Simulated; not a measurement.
Reactions of `C1=CCNCC1`.

Calculated with an electronic-structure code (gas phase, PBE0-D4/def2-TZVP geometries, no zero-point term in ΔE). CCSD(T)/CBS is the MP2 limit (def2-TZVPP, def2-QZVPP) plus CCSD(T) − MP2 in def2-TZVPP, frozen cores. This one scheme is used for every species, atoms too. Functionals use def2-TZVPP. No spin–orbit coupling; open shells (•) take unrestricted orbitals. Spin–orbit coupling would lower the free atoms: a little for C. Each species was taken in one conformer, which may not be the lowest.

```json
{"reaction": "`C1=CCNCC1` → `CCCCC#N`", "revPBE-D4 (kJ/mol)": "-42", "B2PLYP (kJ/mol)": "-70"}
{"reaction": "`C1=CCNCC1` → 5 C• + 9 H• + N•", "revPBE-D4 (kJ/mol)": "6243", "B2PLYP (kJ/mol)": "6159"}
{"reaction": "`C1=CCNCC1` → `CC(C)(C)C#N`", "revPBE-D4 (kJ/mol)": "-50", "B2PLYP (kJ/mol)": "-76"}
{"reaction": "`C1=CCNCC1` → `CCC(C)C#N`", "revPBE-D4 (kJ/mol)": "-46", "B2PLYP (kJ/mol)": "-73"}
{"reaction": "`C1=CCNCC1` → `[C-]#[N+]C(C)(C)C`", "revPBE-D4 (kJ/mol)": "32", "B2PLYP (kJ/mol)": "8"}
```

Q: Give the CCSD(T)/CBS values in the same order. (Estimate.)

A: Computed: -57, 6207, -68, -62, 13 kJ/mol.

Largest T1 diagnostic: 0.011, for `[C-]#[N+]C(C)(C)C`.

Wall times of runs on species here (15 atoms): revPBE-D4/def2-TZVPP single point (5 runs), 1.9 to 19 s each; PBE0-D4/def2-TZVP vibrational analysis (5 runs), 99 s to 5.7 min each. They ran on one NVIDIA H100 GPU, with 2 threads of AMD EPYC 7R13. The hosts and some GPUs were shared, and the program was a development build.
